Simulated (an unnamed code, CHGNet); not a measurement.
**SrMoO4 (I4₁/a, No. 88): equilibrium lattice constant a by level of theory**

No measured value is used here.

```tsv
level (code)	value (Å)
CHGNet 0.3.0 (CHGNet)	…
CHGNet-r²SCAN (CHGNet)	5.418
LDA (unnamed code)	5.317
PBEsol (unnamed code)	5.383
r²SCAN (unnamed code)	…
r²SCAN-D4 (unnamed code)	5.395
r²SCAN+rVV10 (unnamed code)	5.384
```

Question: Fill in the missing entries.

Answer: 
- CHGNet 0.3.0 (CHGNet), value (Å): 5.489
- r²SCAN (unnamed code), value (Å): 5.410

The unnamed code's density-functional and Hartree–Fock values are scalar-relativistic unless marked +SOC, with PAW data made under PBE.

Machine-learned potentials (CHGNet 0.3.0, CHGNet-r²SCAN) are trained on DFT data, which may include these solids.
